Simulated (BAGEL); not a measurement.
# UHF/6-31G(d) (density fitting with qzvpp-jkfit, spherical functions) run of C2H6Al (SMILES [CH3][Al][CH3])

Aim: the vertical electron affinity of C2H6Al at UHF/6-31G* (density fitting with qzvpp-jkfit, spherical functions), from 2 runs. 

Program for the calculation: BAGEL 1.2.2.

## Step 1: The molecule

C2H6Al: 9 atoms, total charge 0, spin state doublet. SMILES: `[CH3][Al][CH3]`. The shape is that of a PBE0-D4/def2-TZVP optimisation.

Bond lengths: C1–Al2 1.972 Å, Al2–C3 1.969 Å, C1–H4 1.095 Å, C1–H5 1.095 Å, C1–H6 1.095 Å, C3–H7 1.097 Å, C3–H8 1.097 Å, C3–H9 1.091 Å. Some angles: C1–Al2–C3 118.6°, Al2–C1–H4 111.5°, Al2–C1–H5 111.1°, Al2–C1–H6 111.0°, Al2–C3–H7 109.3°, Al2–C3–H8 109.4°, Al2–C3–H9 114.5°, H4–C1–H5 108.3°, H4–C1–H6 108.2°, H5–C1–H6 106.6°.

## Step 2: The energy at UHF/6-31G(d) (density fitting with qzvpp-jkfit, spherical functions)

File hf.json:

```json
{ "bagel" : [

{
  "title" : "molecule",
  "basis" : "6-31gs.json",
  "df_basis" : "qzvpp-jkfit",
  "angstrom" : true,
  "geometry" : [
    { "atom" : "C", "xyz" : [   -0.810700,    1.130600,   -0.941500 ] },
    { "atom" : "Al", "xyz" : [    0.731000,    0.705500,    0.211900 ] },
    { "atom" : "C", "xyz" : [    0.877300,   -1.111400,    0.957800 ] },
    { "atom" : "H", "xyz" : [   -1.467800,    0.264500,   -1.069000 ] },
    { "atom" : "H", "xyz" : [   -0.481900,    1.460900,   -1.931900 ] },
    { "atom" : "H", "xyz" : [   -1.401500,    1.950000,   -0.519700 ] },
    { "atom" : "H", "xyz" : [    0.915300,   -1.838200,    0.137400 ] },
    { "atom" : "H", "xyz" : [   -0.021800,   -1.337900,    1.543500 ] },
    { "atom" : "H", "xyz" : [    1.748700,   -1.270300,    1.594400 ] }
  ]
},
{
  "title" : "uhf",
  "nopen" : 1
},
{
  "title" : "print",
  "file" : "orbitals.molden",
  "orbitals" : true
}

]}
```

The basis set 6-31G* is read from a file made from the Basis Set Exchange's data (not shown).

Started as:

```sh
$ BAGEL_NUM_THREADS=1 BAGEL hf.json > hf.out
```

The log of the run:

```text
* using 1 threads per process

  ===============================================================
  ===============================================================

  *** Geometry ***

  { "atom" : "C", "xyz" : [     -1.532001,      2.136524,     -1.779177 ] },
  { "atom" : "Al", "xyz" : [      1.381390,      1.333202,      0.400433 ] },
  { "atom" : "C", "xyz" : [      1.657857,     -2.100242,      1.809980 ] },
  { "atom" : "H", "xyz" : [     -2.773740,      0.499833,     -2.020117 ] },
  { "atom" : "H", "xyz" : [     -0.910659,      2.760701,     -3.650762 ] },
  { "atom" : "H", "xyz" : [     -2.648451,      3.684966,     -0.982091 ] },
  { "atom" : "H", "xyz" : [      1.729666,     -3.473695,      0.259648 ] },
  { "atom" : "H", "xyz" : [     -0.041196,     -2.528265,      2.916792 ] },
  { "atom" : "H", "xyz" : [      3.304564,     -2.400519,      3.012979 ] },

  Number of auxiliary basis functions:      386

  Since a DF basis is specified, we compute 2- and 3-index integrals:
    o Being stored without compression. Storage requirement is 0.010 GB

  Number of basis functions:       58
  Number of electrons      :       31

    * METHOD: MOLECULE                             0.13

  *** Open-shell HF ***

  === Nuclear Repulsion ===
    88.8574735225

      * DIIS with orbital gradients will be used.

  === UHF iteration (6-31gs.json) ===
      0       -320.95170698          0.03937977           0.04
      1       -321.07104486          0.01670880           0.04
      2       -321.09313427          0.00749692           0.04
      3       -321.09813029          0.00132545           0.04
      4       -321.09895367          0.00031291           0.04
      5       -321.09906012          0.00008875           0.04
      6       -321.09907833          0.00002977           0.04
      7       -321.09908221          0.00001180           0.04
      8       -321.09908301          0.00000371           0.04
      9       -321.09908308          0.00000117           0.04
     10       -321.09908309          0.00000041           0.04
     11       -321.09908310          0.00000017           0.04
     12       -321.09908310          0.00000008           0.04
     13       -321.09908310          0.00000003           0.04
     14       -321.09908310          0.00000001           0.04
     15       -321.09908310          0.00000001           0.04
    * SCF iteration converged.

    * S^2 (UHF) is 0.7533

    * Permanent dipole moment:
           (    0.024800,     0.026640,     0.006515) a.u.

    * METHOD: UHF                                  0.75

    * METHOD: PRINT                                0.01

  ===============================================================
```

Run time: 1 s. Hardware: 1 thread of Arm Neoverse V1, shared host.

## Step 3: The singlet anion at the same level

File job.json:

```json
{ "bagel": [

{
  "title": "molecule",
  "basis": "6-31gs.json",
  "df_basis": "qzvpp-jkfit",
  "angstrom": true,
  "geometry": [
    { "atom": "C", "xyz": [      -0.810700,       1.130600,      -0.941500 ] },
    { "atom": "Al", "xyz": [       0.731000,       0.705500,       0.211900 ] },
    { "atom": "C", "xyz": [       0.877300,      -1.111400,       0.957800 ] },
    { "atom": "H", "xyz": [      -1.467800,       0.264500,      -1.069000 ] },
    { "atom": "H", "xyz": [      -0.481900,       1.460900,      -1.931900 ] },
    { "atom": "H", "xyz": [      -1.401500,       1.950000,      -0.519700 ] },
    { "atom": "H", "xyz": [       0.915300,      -1.838200,       0.137400 ] },
    { "atom": "H", "xyz": [      -0.021800,      -1.337900,       1.543500 ] },
    { "atom": "H", "xyz": [       1.748700,      -1.270300,       1.594400 ] }
  ]
},

{
  "title": "hf",
  "charge": -1
},

{
  "title": "print",
  "file": "orbitals.molden",
  "orbitals": true
}

]}
```

The basis set 6-31G* is read from a file made from the Basis Set Exchange's data (not shown).

Started as:

```sh
$ BAGEL_NUM_THREADS=1 BAGEL job.json > job.out
```

The log of the run:

```text
* using 1 threads per process

  ===============================================================
  ===============================================================

  *** Geometry ***

  { "atom" : "C", "xyz" : [     -1.532001,      2.136524,     -1.779177 ] },
  { "atom" : "Al", "xyz" : [      1.381390,      1.333202,      0.400433 ] },
  { "atom" : "C", "xyz" : [      1.657857,     -2.100242,      1.809980 ] },
  { "atom" : "H", "xyz" : [     -2.773740,      0.499833,     -2.020117 ] },
  { "atom" : "H", "xyz" : [     -0.910659,      2.760701,     -3.650762 ] },
  { "atom" : "H", "xyz" : [     -2.648451,      3.684966,     -0.982091 ] },
  { "atom" : "H", "xyz" : [      1.729666,     -3.473695,      0.259648 ] },
  { "atom" : "H", "xyz" : [     -0.041196,     -2.528265,      2.916792 ] },
  { "atom" : "H", "xyz" : [      3.304564,     -2.400519,      3.012979 ] },

  Number of auxiliary basis functions:      386

  Since a DF basis is specified, we compute 2- and 3-index integrals:
    o Being stored without compression. Storage requirement is 0.010 GB

  Number of basis functions:       58
  Number of electrons      :       31

    * METHOD: MOLECULE                             0.13

  *** RHF ***

  === Nuclear Repulsion ===
    88.8574735225

      * DIIS with orbital gradients will be used.

  === RHF iteration (6-31gs.json) ===
      0       -320.85021680          0.02417250           0.02
      1       -321.02063209          0.01098550           0.02
      2       -321.05866238          0.00166547           0.02
      3       -321.06132001          0.00035982           0.02
      4       -321.06150058          0.00013952           0.02
      5       -321.06153834          0.00003707           0.02
      6       -321.06154071          0.00000868           0.02
      7       -321.06154084          0.00000179           0.02
      8       -321.06154085          0.00000051           0.02
      9       -321.06154085          0.00000012           0.02
     10       -321.06154085          0.00000003           0.02
     11       -321.06154085          0.00000001           0.02
    * SCF iteration converged.

    * Permanent dipole moment:
           (    1.588581,     1.590140,     0.461429) a.u.

    * METHOD: HF                                   0.33

    * METHOD: PRINT                                0.01

  ===============================================================
```

Run time: 0.58 s. Hardware: 1 thread of Arm Neoverse V1, shared host.

## Step 4: Results

Level: UHF/6-31G* (density fitting with qzvpp-jkfit, spherical functions).

| quantity | value |
| --- | --- |
| doublet C2H6Al: total energy | -321.09908 Eh |
| doublet C2H6Al: dipole moment | 0.09 D |
| doublet C2H6Al: ⟨S²⟩ | 0.753 |
| singlet anion: total energy | -321.06154 Eh |
| singlet anion: HOMO energy | 0.30 eV |
| singlet anion: LUMO energy | 6.88 eV |
| singlet anion: HOMO–LUMO gap (to an unbound level, set by the basis) | 6.58 eV |
| vertical electron affinity (to the singlet anion) | -1.022 eV |

In words: The anion lies 1.02 eV (99 kJ/mol) above the neutral: the electron isn't bound at this level, and such a value depends on the basis. Without diffuse functions anions come out too high. Hartree–Fock misses the correlation that binds many anions. The HOMO (singlet anion) lies at positive energy, 0.30 eV: the electron is unbound at this level or held by a compact basis; values depend on the basis.
